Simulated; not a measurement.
in.yaml

```yaml
crystal:
  periodic: [false, false, false]
  atoms:
    - {symbol: S, position_ang: [-0.028659, -0.000302, -0.081036]}
    - {symbol: H, position_ang: [2.124942, 0.022596, 1.297270]}
    - {symbol: H, position_ang: [-0.617207, 0.987153, 0.640377]}
    - {symbol: H, position_ang: [-0.596026, -1.000135, 0.640297]}
basis:
  gaussian: {orbitals: cc-pVDZ, fitting: {mean_field: def2-universal-jkfit}}
total_charge: 1
magnetization: {spin_polarized: true, initial_magnetization: 0}
hamiltonian: {xc: {name: B3LYP}}
correlation: {method: ccsdt_q_b, electrons: outside_noble_gas}
accuracy: high
scf: {lower_state_search: light}
```

```sh
$ dft run in.yaml --threads 1 --pin off --events-out ev --progress --plain --max-ram 2393MiB
```

The program prints:

```
182 factors; integrals over basis functions are off by at most 6.1e-1 eV
mean field evaluation 1: about -10866.7635 eV, gradient 2.4e1 eV
mean field evaluation 2: about -10866.7637 eV, gradient 2.4e1 eV
mean field evaluation 4: about -10871.4087 eV, gradient 7.3e0 eV
mean field evaluation 8: about -10872.5605 eV, gradient 2.8e-1 eV
mean field evaluation 16: about -10872.5611 eV, gradient 2.3e-7 eV
mean field evaluation 32: about -10866.4535 eV, gradient 1.5e1 eV
mean field evaluation 64: about -10843.2657 eV, gradient 1.8e1 eV
mean field -10872.78721402 eV, -399.5675602755 hartree, gradient 2.8e-8 eV, S^2 0.462165; 4 other end points of the search recorded, 0 dependent functions left out
5 core orbitals not correlated: weight in the atoms' cores, before any rotation towards them, 1.000 or more for the frozen orbitals, at most 0.000 for the correlated occupied ones
reference -10852.93054994 eV, -398.8378413298 hartree; 4, 4 occupied and 24, 24 virtual orbitals, 182 factors
second order -3.82994564 eV of doubles, -0.27400589 eV of singles
cycle   1  -4.41155350 eV  change   -5.8e-1 eV  update   6.3e-2
cycle   2  -4.76148703 eV  change   -3.5e-1 eV  update   3.6e-2
cycle   3  -4.81230212 eV  change   -5.1e-2 eV  update   2.3e-2
...
cycle  30  -5.09164966 eV  change    7.5e-8 eV  update   4.8e-8
cycle  31  -5.09164949 eV  change    1.7e-7 eV  update   4.2e-8
cycle  32  -5.09164938 eV  change    1.1e-7 eV  update   2.7e-8
cycle  33  -5.09164931 eV  change    7.2e-8 eV  update   1.7e-8
cycle  34  -5.09164924 eV  change    6.5e-8 eV  update   9.7e-9
cycle  35  -5.09164922 eV  change    2.1e-8 eV  update   3.6e-9
cycle  36  -5.09164922 eV  change    1.4e-9 eV  update   1.2e-9
cycle  37  -5.09164922 eV  change    5.4e-9 eV  update  7.2e-10
cycle  38  -5.09164921 eV  change   7.2e-10 eV  update  3.3e-10
cycle  39  -5.09164921 eV  change   3.8e-10 eV  update  2.2e-10
perturbative correction -0.02010337 eV, -0.0007387854 hartree
WARN: these amplitudes may be one of several solutions (largest doubles amplitude 0.47, level shift 2.04 eV)
Total energy: -10858.04230253 eV, -399.0256947725 hartree
```

Ran on 1 thread of AMD EPYC, shared host: 26 s wall, 0.17 GiB peak host memory.
